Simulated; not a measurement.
The input, for the program:

```yaml
crystal:
  periodic: [false, false, false]
  atoms:
    - {symbol: O, position_ang: [-1.247731, 0.000385, 0.000000]}
    - {symbol: H, position_ang: [-1.497041, 0.926961, 0.000000]}
    - {symbol: H, position_ang: [-0.129731, 0.000385, 0.000000]}
    - {symbol: O, position_ang: [1.255269, 0.000385, 0.000000]}
    - {symbol: H, position_ang: [1.507128, -0.939565, 0.000000]}
basis:
  gaussian: {orbitals: cc-pVDZ}
magnetization: {spin_polarized: false, initial_magnetization: 1}
correlation: {method: fic_mrcisd_q, electrons: all, active_space: {window: {electrons: 3, orbitals: 3}, states: [{multiplicity: 2, irrep: 12, weights: [1]}]}}
accuracy: high
scf: {lower_state_search: light}
```

```sh
$ dft run in.yaml --threads 1 --pin off --events-out ev --progress --plain --max-ram 2393MiB
```

(1) How does this run end?

Answers

(1) Stopped by an error. The input was made wrong on purpose (irrep not in the group), so the run isn't a sound calculation of what was asked.
```
843 factors; integrals over basis functions are off by at most 3.5e-9 eV
mean field evaluation 1: about -4116.6603 eV, gradient 3.1e1 eV
mean field evaluation 2: about -4116.6797 eV, gradient 3.1e1 eV
mean field evaluation 4: about -4119.2196 eV, gradient 3.2e0 eV
mean field evaluation 8: about -4119.3631 eV, gradient 6.4e-1 eV
mean field evaluation 16: about -4119.3650 eV, gradient 3.1e-7 eV
mean field evaluation 32: about -4119.1528 eV, gradient 1.4e-8 eV
mean field evaluation 64: about -4119.1493 eV, gradient 2.5e-1 eV
mean field -4119.36499630 eV, -151.3838714081 hartree, gradient 2.0e-8 eV, S^2 0.750000; 7 other end points of the search recorded, 0 dependent functions left out
reference -4119.36499630 eV, -151.3838714081 hartree; 10, 9 occupied and 33, 34 virtual orbitals, 843 factors
Error: the irrep 12 is not accepted for these orbitals, which take A', A'', or 1 to 2
```

Cost: the run behind this (5 atoms in its input) lasted 0.48 s of wall time on one thread of Intel Xeon 6975P-C. The host was shared, and the program was a development build.
